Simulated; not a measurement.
# triplet H3O+ at 6 levels

We compute a comparison of 6 runs (U-wB97X/3-21G, UBLYP/6-31G, UHSE06/3-21G, UPBE0/6-31G, UCCSD/3-21G, FCI/3-21G) of triplet H3O+. 

The results are computed with an electronic-structure code.

### 1 The structure to begin with

H3O+ has 4 atoms, charge +1, and is taken as a triplet. As SMILES of the parent species, `[OH3+]`. Geometry: relaxed at GFN2-xTB. That shape belongs to the parent species and isn't relaxed for this state.

Bond lengths: O1–H2 0.983 Å, O1–H3 0.983 Å, O1–H4 0.984 Å. Angles: H2–O1–H3 112.0°, H2–O1–H4 112.0°, H3–O1–H4 112.0°.

### 2 A single-point energy at U-wB97X/3-21G (run 1)

The input, input.yaml:

```yaml
crystal:
  periodic: [false, false, false]
  atoms:
    - {symbol: O, position_ang: [0.196050, -0.061020, -0.056900]}
    - {symbol: H, position_ang: [0.214230, 0.919440, 0.016470]}
    - {symbol: H, position_ang: [-0.413410, -0.366620, -0.765680]}
    - {symbol: H, position_ang: [0.003130, -0.491800, 0.806120]}
basis:
  gaussian:
    orbitals: 3-21G.json
total_charge: 1
magnetization:
  spin_polarized: true
  initial_magnetization: 2
hamiltonian:
  xc: {name: wB97X}
accuracy: high
```

The basis set 3-21G is read from a file made from the Basis Set Exchange's data (not shown).

The run is started by

```
$ dft run input.yaml --threads 1 --pin off --max-ram 2610MiB --events-out events.jsonl --progress --plain --runs-dir runs
```

Standard output:

```text
Warning: RAYON_NUM_THREADS=1 ignored (pool sized by the plan → 1); use --threads N
Functional definition: wB97X
  name "wB97X"
  parameter omega = 0.3/bohr
  parameter cx = 0.157706
  parameter cx1 = 0.726479
  parameter cx2 = 1.04760
  parameter cx3 = -5.70635
  parameter cx4 = 13.2794
  parameter css1 = -4.33879
  parameter css2 = 18.2308
  parameter css3 = -31.7430
  parameter css4 = 17.2901
  parameter cos1 = 2.37031
  parameter cos2 = -11.3995
  parameter cos3 = 6.58405
  parameter cos4 = -3.78132
  exchange = spin_sum(e_x_unif_sr(omega)*poly(b97_u_x, 1 - cx, cx1, cx2, cx3, cx4)) + cx*exact_x_sr(omega)
      + exact_x_lr(omega)
  correlation = spin_sum(e_c_pw_same_spin*poly(b97_u_same, 1, css1, css2, css3, css4))
      + integral(e_c_pw_opposite_spin*poly(b97_u_opposite, 1, cos1, cos2, cos3, cos4))
233 factors; integrals over basis functions are off by at most 3.4e-9 eV
103 factors; integrals over basis functions are off by at most 2.1e-9 eV
mean field evaluation 1: about -2061.4157 eV, gradient 2.7e1 eV
mean field evaluation 2: about -2062.5297 eV, gradient 1.9e1 eV
mean field evaluation 4: about -2063.5697 eV, gradient 4.2e-1 eV
mean field evaluation 8: about -2063.5640 eV, gradient 1.2e-2 eV
mean field evaluation 16: about -2063.5640 eV, gradient 4.4e-6 eV
mean field -2063.56403957 eV, -75.8345797201 hartree, gradient 2.7e-8 eV, S^2 2.000496; 0 other end points of the search recorded, 0 dependent functions left out
reference -2063.56403967 eV, -75.8345797238 hartree; 6, 4 occupied and 9, 11 virtual orbitals, 233 factors
Total energy: -2063.56403967 eV, -75.8345797238 hartree
```

Run time: 1.6 s. Hardware: 1 thread of AMD EPYC 9R45 (Zen 5), shared host; peak memory 0.26 GiB.

### 3 The energy at UBLYP/6-31G (run 2)

Edit input.yaml of step 2 so:

```diff
@@ -9,3 +9,3 @@
   gaussian:
-    orbitals: 3-21G.json
+    orbitals: 6-31G
 total_charge: 1
@@ -15,3 +15,3 @@
 hamiltonian:
-  xc: {name: wB97X}
+  xc: {name: BLYP}
 accuracy: high
```

The run is started by

```
$ dft run input.yaml --threads 1 --pin off --max-ram 2610MiB --events-out events.jsonl --progress --plain --runs-dir runs
```

Standard output:

```text
Warning: RAYON_NUM_THREADS=1 ignored (pool sized by the plan → 1); use --threads N
Functional definition: BLYP
  name "BLYP"
  parameter beta = 0.0042
  parameter a = 0.04918
  parameter b = 0.132
  parameter c = 0.2533
  parameter d = 0.349
  exchange = b88_x(beta = beta)
  correlation = lyp_c(a = a, b = b, c = c, d = d)
283 factors; integrals over basis functions are off by at most 2.8e-9 eV
mean field evaluation 1: about -2068.3743 eV, gradient 4.3e1 eV
mean field evaluation 2: about -2061.8971 eV, gradient 6.1e1 eV
mean field evaluation 4: about -2075.1607 eV, gradient 2.0e-1 eV
mean field evaluation 8: about -2075.1494 eV, gradient 4.2e-3 eV
mean field evaluation 16: about -2075.1494 eV, gradient 4.4e-7 eV
mean field -2075.14938060 eV, -76.2603331504 hartree, gradient 3.4e-8 eV, S^2 2.000257; 0 other end points of the search recorded, 0 dependent functions left out
reference -2075.14941482 eV, -76.2603344077 hartree; 6, 4 occupied and 9, 11 virtual orbitals, 283 factors
Total energy: -2075.14941482 eV, -76.2603344077 hartree
```

Wall time 0.3 s (1 thread of AMD EPYC 9R45 (Zen 5), shared host).

Run 3 isn't shown in full; the table further down has it.

### 4 A single-point energy at UPBE0/6-31G (run 4)

The input, run.yaml:

```yaml
crystal:
  periodic: [false, false, false]
  atoms:
    - symbol: O
      position_ang: [0.196050, -0.061020, -0.056900]
    - symbol: H
      position_ang: [0.214230, 0.919440, 0.016470]
    - symbol: H
      position_ang: [-0.413410, -0.366620, -0.765680]
    - symbol: H
      position_ang: [0.003130, -0.491800, 0.806120]
basis:
  gaussian: {orbitals: 6-31G}
total_charge: 1
magnetization: {spin_polarized: true, initial_magnetization: 2}
hamiltonian: {xc: {name: PBE0}}
accuracy: high
```

The run is started by

```
$ dft run run.yaml --threads 1 --pin off --max-ram 2610MiB --events-out events.jsonl --progress --plain --runs-dir runs
```

Standard output:

```text
Warning: RAYON_NUM_THREADS=1 ignored (pool sized by the plan → 1); use --threads N
Functional definition: PBE0
  name "PBE0"
  parameter a = 0.25
  parameter kappa = 0.804
  parameter beta = 0.06672455060314922
  exchange = (1 - a)*pbe_x(kappa = kappa, mu = beta*pi^2/3) + a*exact_x
  correlation = pbe_c(beta = beta)
283 factors; integrals over basis functions are off by at most 2.8e-9 eV
mean field evaluation 1: about -2069.1008 eV, gradient 3.4e1 eV
mean field evaluation 2: about -2068.8480 eV, gradient 3.5e1 eV
mean field evaluation 4: about -2073.2149 eV, gradient 3.1e-1 eV
mean field evaluation 8: about -2073.2090 eV, gradient 1.7e-3 eV
mean field evaluation 16: about -2073.2090 eV, gradient 7.9e-8 eV
mean field -2073.20896470 eV, -76.1890241811 hartree, gradient 2.5e-8 eV, S^2 2.000417; 0 other end points of the search recorded, 0 dependent functions left out
reference -2073.20896634 eV, -76.1890242416 hartree; 6, 4 occupied and 9, 11 virtual orbitals, 283 factors
Total energy: -2073.20896634 eV, -76.1890242416 hartree
```

Wall time 0.3 s (1 thread of AMD EPYC 9R45 (Zen 5), shared host).

Run 5 isn't shown in full; the table further down has it.

### 5 The energy at FCI/3-21G (run 6)

Edit input.yaml of step 3 so:

```diff
@@ -9,3 +9,3 @@
   gaussian:
-    orbitals: 6-31G
+    orbitals: 3-21G.json
 total_charge: 1
@@ -14,4 +14,5 @@
   initial_magnetization: 2
-hamiltonian:
-  xc: {name: BLYP}
+correlation:
+  method: fci
+  frozen_orbitals: {H: 0, O: 1}
 accuracy: high
```

The basis set 3-21G is read from a file made from the Basis Set Exchange's data (not shown).

The run is started by

```
$ dft run input.yaml --threads 1 --pin off --max-ram 2610MiB --events-out events.jsonl --progress --plain --runs-dir runs
```

Standard output:

```text
Warning: RAYON_NUM_THREADS=1 ignored (pool sized by the plan → 1); use --threads N
Functional definition: HF
  name "HF"
  exchange = exact_x
  correlation = 0
233 factors; integrals over basis functions are off by at most 3.4e-9 eV
mean field evaluation 1: about -2053.4105 eV, gradient 1.5e1 eV
mean field evaluation 2: about -2053.4134 eV, gradient 1.5e1 eV
mean field evaluation 4: about -2054.1524 eV, gradient 7.9e-1 eV
mean field evaluation 8: about -2054.1579 eV, gradient 1.3e-3 eV
mean field -2054.15787122 eV, -75.4889094092 hartree, gradient 3.0e-8 eV, S^2 2.001318; 0 other end points of the search recorded, 0 dependent functions left out
mean field evaluation 16: about -2054.1187 eV, gradient 1.8e-1 eV
1 core orbitals not correlated: weight in the atoms' cores, before any rotation towards them, 1.000 or more for the frozen orbitals, at most 0.000 for the correlated occupied ones
reference -2054.11874914 eV, -75.4874716992 hartree; 5, 3 occupied and 9, 11 virtual orbitals, 233 factors
state -2057.41519429 eV, -75.6086138241 hartree
Total energy: -2057.41519429 eV, -75.6086138241 hartree
```

Wall time 1.9 s (1 thread of AMD EPYC 9R45 (Zen 5), shared host); peak memory 0.15 GiB.

### 6 All runs side by side

```
run          level  frozen core orbitals  energy (Eh)   ⟨S²⟩  wall time
  1  U-wB97X/3-21G                     –   -75.834580  2.000      1.6 s
  2    UBLYP/6-31G                     –   -76.260334  2.000      0.3 s
  3   UHSE06/3-21G                     –   -75.786650  2.000     0.36 s
  4    UPBE0/6-31G                     –   -76.189024  2.000      0.3 s
  5    UCCSD/3-21G                     1   -75.606802  2.001     0.08 s
  6      FCI/3-21G                     1   -75.608614      –      1.9 s
```

### 7 Outcome

| quantity | value |
| --- | --- |
| run 6: total energy | -75.60861 Eh |
| run 6: correlation energy (1 core orbital frozen) | -121.1 mEh |

**Reading.** Against full CI in this basis: UCCSD +1.8 mEh. Totals of different functionals can't be ranked against each other. All runs together took 4.5 s, the longest 1.9 s.
